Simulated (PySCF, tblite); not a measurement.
# C₃H₇N: bond homolysis, part 2 of 3

tblite 0.8.0 and PySCF 2.14.0. Atoms count from 0. Earlier steps stand in the parts before.

## 10. Harmonic vibrations (C2H4N radical): PBE0-D3(BJ)/def2-SVP

What the job is given:

```
{"job": {"xc": "PBE0", "basis": "def2-SVP", "d3": "d3bj", "grid": 2, "kind": "hessian"}, "charge": 0, "multiplicity": 2}
N      0.075324     0.358618    -0.541371
C     -1.089984     0.445362     0.305888
C     -0.840674    -0.756370    -0.504066
H     -0.899766     0.432290     1.386913
H     -1.854931     1.170201    -0.001536
H     -0.462711    -1.672493    -0.032109
H     -1.417881    -0.934140    -1.420689
```

The program printed:

```text
coarse grid: 5720 points
cycle   1  E = -132.9845777241  dE =  2.614e-01  |g| = 1.319e-01  |ddm| = 1.885e+00
cycle   2  E = -132.9947723916  dE = -1.019e-02  |g| = 6.795e-02  |ddm| = 2.713e-01
cycle   3  E = -132.9970391630  dE = -2.267e-03  |g| = 2.954e-02  |ddm| = 1.129e-01
cycle   4  E = -132.9975341282  dE = -4.950e-04  |g| = 5.832e-03  |ddm| = 3.102e-02
cycle   5  E = -132.9975606377  dE = -2.651e-05  |g| = 1.907e-03  |ddm| = 9.216e-03
cycle   6  E = -132.9975623618  dE = -1.724e-06  |g| = 1.452e-03  |ddm| = 3.146e-03
final grid: 54896 points
cycle   7  E = -133.0138871754  dE = -1.011e-05  |g| = 3.979e-03  |ddm| = 9.219e-03
cycle   8  E = -133.0138844049  dE =  2.770e-06  |g| = 4.750e-03  |ddm| = 7.225e-03
cycle   9  E = -133.0138952008  dE = -1.080e-05  |g| = 4.759e-04  |ddm| = 3.903e-03
cycle  10  E = -133.0138953140  dE = -1.132e-07  |g| = 1.001e-04  |ddm| = 5.791e-04
cycle  11  E = -133.0138953251  dE = -1.116e-08  |g| = 3.245e-05  |ddm| = 1.906e-04
cycle  12  E = -133.0138953269  dE = -1.758e-09  |g| = 5.777e-06  |ddm| = 1.015e-04
cycle  13  E = -133.0138953269  dE = -4.570e-11  |g| = 1.718e-06  |ddm| = 1.647e-05
converged SCF energy = -133.0138953269

mode    cm-1
  1     678.2
  2     857.0
  3     890.4
  4     920.0
  5    1026.8
  6    1067.0
  7    1124.2
  8    1153.2
  9    1293.3
 10    1421.8
 11    1468.8
 12    3105.7
 13    3107.7
 14    3190.0
 15    3201.3
ZPE 146.575  H(298)-E 157.593  G(298)-E 83.472 kJ/mol  S 248.60 J/(mol K)
```

Wall time 38 s (1 thread of Arm Neoverse V1, shared host); peak memory 1 GiB.

Zero-point energy 146.57 kJ/mol (xTB gave 142.59).

## 11. Single point (C2H4N radical): M06-2X/def2-TZVP

Geometry: PBE0-D3(BJ)/def2-SVP.

Settings changed since step 10:

```diff
@@ -1,2 +1,2 @@
-{"job": {"xc": "PBE0", "basis": "def2-SVP", "d3": "d3bj", "grid": 2, "kind": "hessian"}, "charge": 0, "multiplicity": 2}
+{"job": {"kind": "sp", "xc": "M06-2X", "basis": "def2-TZVP", "grid": 3}, "charge": 0, "multiplicity": 2}
 N      0.075324     0.358618    -0.541371
```

The program printed:

```text
coarse grid: 25368 points
cycle   1  E = -133.2360387029  dE =  3.866e-01  |g| = 1.526e-01  |ddm| = 1.298e+00
cycle   2  E = -133.2513294420  dE = -1.529e-02  |g| = 3.668e-02  |ddm| = 2.206e-01
cycle   3  E = -133.2524515243  dE = -1.122e-03  |g| = 1.876e-02  |ddm| = 5.395e-02
cycle   4  E = -133.2526584558  dE = -2.069e-04  |g| = 1.291e-02  |ddm| = 1.873e-02
cycle   5  E = -133.2527573958  dE = -9.894e-05  |g| = 2.105e-03  |ddm| = 1.138e-02
cycle   6  E = -133.2527631680  dE = -5.772e-06  |g| = 5.024e-04  |ddm| = 3.502e-03
final grid: 81376 points
cycle   7  E = -133.2534977057  dE = -4.366e-06  |g| = 6.172e-04  |ddm| = 7.984e-03
cycle   8  E = -133.2534978560  dE = -1.503e-07  |g| = 4.402e-04  |ddm| = 9.853e-04
cycle   9  E = -133.2534979389  dE = -8.296e-08  |g| = 1.471e-04  |ddm| = 3.244e-04
cycle  10  E = -133.2534979550  dE = -1.603e-08  |g| = 5.379e-05  |ddm| = 1.819e-04
cycle  11  E = -133.2534979579  dE = -2.899e-09  |g| = 2.312e-05  |ddm| = 7.832e-05
converged SCF energy = -133.2534979579
```

Run time: 8.9 s. Hardware: 1 thread of Arm Neoverse V1, shared host.

## 12. Geometry optimisation with GFN2-xTB

This step treats C₃H₆N radical, labelled `[CH2]N1CC1` (the label fixes atoms and charge, not where charge and spin sit).

What the job is given:

```
{"job": {"kind": "relax", "xc": "GFN2-xTB", "basis": "xTB"}, "charge": 0, "multiplicity": 2}
C      1.372300     0.256700     0.051300
N      0.050200     0.406600    -0.581100
C     -1.067100     0.446900     0.315900
C     -0.817200    -0.729900    -0.541300
H      1.347700    -0.379100     0.978700
H      1.726200     1.254500     0.331000
H     -0.916800     0.358000     1.383200
H     -1.861900     1.172800     0.043700
H     -0.458600    -1.651600     0.004500
H     -1.408400    -0.945700    -1.420800
```

The program printed:

```text
step      E/eV     max force
  0    -333.82382    3.084
  1    -334.06805    1.721
  2    -334.15465    0.920
  3    -334.19501    0.686
  4    -334.23240    0.495
  5    -334.25457    0.484
  6    -334.26892    0.402
  7    -334.28290    0.381
  8    -334.30158    0.412
  9    -334.32629    0.565
 10    -334.35799    0.655
 11    -334.38895    0.540
 12    -334.40862    0.375
 13    -334.41925    0.285
 14    -334.42750    0.274
 15    -334.43269    0.411
 16    -334.43902    0.316
 17    -334.44667    0.289
 18    -334.45693    0.268
 19    -334.46420    0.255
 20    -334.47090    0.283
 21    -334.47564    0.181
 22    -334.47971    0.177
 23    -334.48267    0.235
 24    -334.48672    0.239
 25    -334.49080    0.181
 26    -334.49562    0.196
 27    -334.49947    0.232
 28    -334.50592    0.302
 29    -334.51191    0.249
 30    -334.51676    0.212
 31    -334.51838    0.261
 32    -334.52155    0.221
 33    -334.52443    0.201
 34    -334.53006    0.248
 35    -334.53256    0.171
 36    -334.53459    0.114
 37    -334.53565    0.082
 38    -334.53666    0.136
 39    -334.53807    0.091
 40    -334.53934    0.084
 41    -334.53989    0.065
 42    -334.54033    0.077
 43    -334.54078    0.068
 44    -334.54103    0.045
 45    -334.54113    0.033
 46    -334.54120    0.027
 47    -334.54128    0.025
 48    -334.54136    0.027
 49    -334.54142    0.029
 50    -334.54148    0.022
 51    -334.54153    0.019
 52    -334.54155    0.010
```

The steps of the relaxation: (not every step is listed)

```
step  energy from step 0 (eV)  largest force (eV/Å)
   0                   0.0000                3.0845
   1                  -0.2442                1.7207
   2                  -0.3308                0.9197
   3                  -0.3712                0.6856
   4                  -0.4086                0.4950
   5                  -0.4307                0.4837
   6                  -0.4451                0.4016
   7                  -0.4591                0.3806
   8                  -0.4778                0.4119
  11                  -0.5651                0.5398
  14                  -0.6037                0.2742
  17                  -0.6228                0.2895
  20                  -0.6471                0.2831
  23                  -0.6588                0.2354
  26                  -0.6718                0.1959
  29                  -0.6881                0.2489
  32                  -0.6977                0.2209
  35                  -0.7087                0.1707
  38                  -0.7128                0.1361
  41                  -0.7161                0.0652
  44                  -0.7172                0.0449
  47                  -0.7175                0.0246
  48                  -0.7175                0.0268
  49                  -0.7176                0.0292
  50                  -0.7177                0.0219
  51                  -0.7177                0.0191
  52                  -0.7177                0.0102
```

Close pairs (by a distance rule), those that changed most:

```
 bond  before (Å)  after (Å)  change (Å)
C0–N1       1.473      1.376      -0.097
C0–H4       1.125      1.074      -0.051
C3–H8       1.130      1.085      -0.045
C2–H7       1.110      1.082      -0.028
C0–H5       1.095      1.073      -0.022
C2–C3       1.477      1.485      +0.007
N1–C3       1.430      1.435      +0.005
C2–H6       1.081      1.085      +0.003
```

The final coordinates are the input of the step that follows.

## 13. Infrared spectrum with GFN2-xTB

What the job is given:

```
{"job": {"kind": "ir", "xc": "GFN2-xTB", "basis": "xTB"}, "charge": 0, "multiplicity": 2}
C      1.297900     0.271602     0.307370
N      0.091086     0.294167    -0.353591
C     -1.183892     0.518299     0.265848
C     -0.858129    -0.781970    -0.372212
H      2.029616    -0.429776    -0.046996
H      1.622578     1.195709     0.746652
H     -1.234981     0.571919     1.348090
H     -1.838453     1.208426    -0.250055
H     -0.678072    -1.644407     0.260784
H     -1.281339    -1.014716    -1.340668
```

The program printed:

```text
mode    cm-1     km/mol
  1     190.2      4.22
  2     316.9     16.93
  3     365.1      0.20
  4     506.5     44.74
  5     802.2      2.07
  6     873.7      6.55
  7     928.6      1.77
  8     967.0      0.10
  9    1062.0      1.55
 10    1068.7      0.90
 11    1091.3      4.76
 12    1099.7      0.03
 13    1144.2      0.01
 14    1217.5     10.78
 15    1378.4      1.38
 16    1431.9      0.15
 17    1433.5     10.50
 18    1496.8     13.45
 19    3019.0     16.21
 20    3024.7     44.34
 21    3058.7     20.57
 22    3065.7     38.98
 23    3114.6     35.04
 24    3155.5     50.77
ZPE 214.206  H(298)-E 229.210  G(298)-E 142.965 kJ/mol  S 289.27 J/(mol K)
```

Which atoms move in the most intense modes:

```
cm⁻¹  km/mol                               atoms
 317    16.9  N1 35 %, C0 14 %, H4 12 %, H5 12 %
 506    44.7           C0 31 %, H4 30 %, H5 30 %
3019    16.2                    H8 52 %, H6 39 %
3025    44.3                    H6 52 %, H8 38 %
3059    20.6                    H9 54 %, H7 38 %
3066    39.0                    H7 53 %, H9 36 %
3115    35.0                    H4 51 %, H5 45 %
3156    50.8           H5 48 %, H4 42 %, C0 10 %
```

## 14. Optimising the geometry at PBE0-D3(BJ)/def2-SVP

This step treats C₃H₆N radical, labelled `[CH2]N1CC1` (the label fixes atoms and charge, not where charge and spin sit).

Settings changed since step 13:

```diff
@@ -1,2 +1,2 @@
-{"job": {"kind": "ir", "xc": "GFN2-xTB", "basis": "xTB"}, "charge": 0, "multiplicity": 2}
+{"job": {"xc": "PBE0", "basis": "def2-SVP", "d3": "d3bj", "grid": 1, "kind": "geom"}, "charge": 0, "multiplicity": 2}
 C      1.297900     0.271602     0.307370
```

The program printed:

```text
step   0  E = -172.24446892  max force = 0.012082
step   1  E = -172.24564713  max force = 0.002244
step   2  E = -172.24566633  max force = 0.000244
step   3  E = -172.24566740  max force = 0.000089
optimisation converged
```

Wall time 11 s (1 thread of Arm Neoverse V1, shared host).

Relaxation path:

```
step  energy from step 0 (eV)  largest force component (eV/Å)
   0                   0.0000                          0.6213
   1                  -0.0321                          0.1154
   2                  -0.0326                          0.0125
   3                  -0.0326                          0.0046
```

Close pairs (by a distance rule), those that changed most:

```
 bond  before (Å)  after (Å)  change (Å)
C0–H5       1.073      1.093      +0.020
C0–H4       1.074      1.093      +0.019
C2–H7       1.082      1.096      +0.013
C3–H9       1.082      1.096      +0.013
C2–H6       1.085      1.097      +0.012
C3–H8       1.085      1.097      +0.012
C2–C3       1.485      1.492      +0.007
C0–N1       1.376      1.381      +0.005
```

The end geometry stands in the next job.

```
                         at the end point                 value
  point group (found at 0.08 Å tolerance)                    Cs
rotational constants (GHz, main isotopes)  18.249, 7.640, 6.183
                        dipole moment (D)                  1.07
                                     ⟨S²⟩                 0.754
```

## 15. Harmonic vibrations (C₃H₆N radical, [CH2]N1CC1): PBE0-D3(BJ)/def2-SVP

What the job is given:

```
{"job": {"xc": "PBE0", "basis": "def2-SVP", "d3": "d3bj", "grid": 2, "kind": "hessian"}, "charge": 0, "multiplicity": 2}
C      1.290267     0.256818     0.312010
N      0.089442     0.295811    -0.368206
C     -1.181438     0.532206     0.256830
C     -0.864001    -0.777816    -0.381664
H      2.034217    -0.456778    -0.051345
H      1.628517     1.195530     0.758180
H     -1.209362     0.559665     1.353308
H     -1.848428     1.240444    -0.246821
H     -0.679447    -1.627772     0.287155
H     -1.297244    -1.032956    -1.354980
```

The program printed:

```text
coarse grid: 8040 points
cycle   1  E = -172.2093849817  dE =  4.641e-01  |g| = 1.387e-01  |ddm| = 2.246e+00
cycle   2  E = -172.2167534760  dE = -7.368e-03  |g| = 1.100e-01  |ddm| = 3.267e-01
cycle   3  E = -172.2233817366  dE = -6.628e-03  |g| = 2.216e-02  |ddm| = 1.599e-01
cycle   4  E = -172.2237146755  dE = -3.329e-04  |g| = 1.015e-02  |ddm| = 3.157e-02
cycle   5  E = -172.2237752115  dE = -6.054e-05  |g| = 3.866e-03  |ddm| = 1.630e-02
cycle   6  E = -172.2237883456  dE = -1.313e-05  |g| = 1.537e-03  |ddm| = 6.562e-03
cycle   7  E = -172.2237904867  dE = -2.141e-06  |g| = 7.441e-04  |ddm| = 3.394e-03
final grid: 76848 points
cycle   8  E = -172.2456688332  dE = -1.766e-05  |g| = 3.688e-03  |ddm| = 1.364e-02
cycle   9  E = -172.2456679493  dE =  8.840e-07  |g| = 4.002e-03  |ddm| = 8.164e-03
cycle  10  E = -172.2456762679  dE = -8.319e-06  |g| = 4.225e-04  |ddm| = 4.198e-03
cycle  11  E = -172.2456763468  dE = -7.889e-08  |g| = 1.121e-04  |ddm| = 3.870e-04
cycle  12  E = -172.2456763526  dE = -5.846e-09  |g| = 3.628e-05  |ddm| = 1.379e-04
cycle  13  E = -172.2456763535  dE = -8.602e-10  |g| = 1.894e-05  |ddm| = 7.953e-05
cycle  14  E = -172.2456763537  dE = -2.577e-10  |g| = 5.250e-06  |ddm| = 3.135e-05
cycle  15  E = -172.2456763538  dE = -2.990e-11  |g| = 1.073e-06  |ddm| = 1.248e-05
converged SCF energy = -172.2456763538

mode    cm-1
  1     289.5
  2     321.8
  3     395.9
  4     644.9
  5     796.3
  6     839.9
  7     952.6
  8    1022.7
  9    1075.4
 10    1115.7
 11    1137.2
 12    1137.9
 13    1193.2
 14    1197.4
 15    1415.6
 16    1457.4
 17    1479.4
 18    1532.1
 19    3112.7
 20    3116.3
 21    3155.9
 22    3212.2
 23    3220.4
 24    3281.7
ZPE 221.933  H(298)-E 236.188  G(298)-E 151.439 kJ/mol  S 284.25 J/(mol K)
```

Wall time 2.3 min (1 thread of Arm Neoverse V1, shared host); peak memory 1.5 GiB.

Zero-point energy 221.93 kJ/mol (xTB gave 214.21).

## 16. Single point (C3H6N radical, [CH2]N1CC1): M06-2X/def2-TZVP

Geometry: PBE0-D3(BJ)/def2-SVP.

Settings changed since step 15:

```diff
@@ -1,2 +1,2 @@
-{"job": {"xc": "PBE0", "basis": "def2-SVP", "d3": "d3bj", "grid": 2, "kind": "hessian"}, "charge": 0, "multiplicity": 2}
+{"job": {"kind": "sp", "xc": "M06-2X", "basis": "def2-TZVP", "grid": 3}, "charge": 0, "multiplicity": 2}
 C      1.290267     0.256818     0.312010
```

The program printed:

```text
coarse grid: 35496 points
cycle   1  E = -172.5356191850  dE =  6.713e-01  |g| = 1.486e-01  |ddm| = 1.571e+00
cycle   2  E = -172.5485809828  dE = -1.296e-02  |g| = 6.503e-02  |ddm| = 2.473e-01
cycle   3  E = -172.5503642798  dE = -1.783e-03  |g| = 3.525e-02  |ddm| = 8.848e-02
cycle   4  E = -172.5511456182  dE = -7.813e-04  |g| = 1.053e-02  |ddm| = 3.283e-02
cycle   5  E = -172.5512620274  dE = -1.164e-04  |g| = 4.523e-03  |ddm| = 1.866e-02
cycle   6  E = -172.5513014787  dE = -3.945e-05  |g| = 3.283e-03  |ddm| = 1.051e-02
cycle   7  E = -172.5513157578  dE = -1.428e-05  |g| = 1.271e-03  |ddm| = 7.355e-03
cycle   8  E = -172.5513175376  dE = -1.780e-06  |g| = 4.601e-04  |ddm| = 2.233e-03
final grid: 115104 points
cycle   9  E = -172.5519971151  dE = -7.151e-06  |g| = 8.187e-04  |ddm| = 1.002e-02
cycle  10  E = -172.5519973133  dE = -1.982e-07  |g| = 6.805e-04  |ddm| = 1.251e-03
cycle  11  E = -172.5519975152  dE = -2.019e-07  |g| = 1.574e-04  |ddm| = 4.890e-04
cycle  12  E = -172.5519975319  dE = -1.675e-08  |g| = 7.402e-05  |ddm| = 2.382e-04
cycle  13  E = -172.5519975349  dE = -2.986e-09  |g| = 2.324e-05  |ddm| = 9.102e-05
converged SCF energy = -172.5519975349
```

It took 21 s on 1 thread of Arm Neoverse V1, shared host.

(Continued in part 3 of 3.)
